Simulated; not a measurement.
Pulling on the B1–H2 bond in BH (multiplicity 1 held). Energies count from the point at 1.233 Å.


Restricted levels (R-, RO-) in cc, def2 and unpolarised 6-31G sets keep to the state of the molecule at rest. U- levels take the lowest unrestricted solution at each point, which mixes spins at long bonds. Curves can end on different states.

Correlated levels freeze the cores.

The values were computed with an electronic-structure code (Gaussian basis) for Hartree–Fock, density functionals and correlated methods. Each number belongs to the level named beside it.

Task: One of these levels gives 64.20 kcal/mol for the energy at R = 4.932 Å. Name it.
A. R-MP2/cc-pVDZ
B. R-CCSDT/cc-pVDZ
C. U-HF/cc-pVDZ

Result: C, U-HF/cc-pVDZ. The others give 106.35 (R-MP2/cc-pVDZ), 79.04 (R-CCSDT/cc-pVDZ)

Doubts at one or more of the structures used: a spin-contaminated determinant (U-HF/cc-pVDZ); a restricted determinant that unrestricted orbitals would lower (R-MP2/cc-pVDZ, R-CCSDT/cc-pVDZ); other coupled-cluster roots lie near (R-CCSDT/cc-pVDZ); T1 above 0.05 (R-CCSDT/cc-pVDZ).

The program is an electronic-structure code.
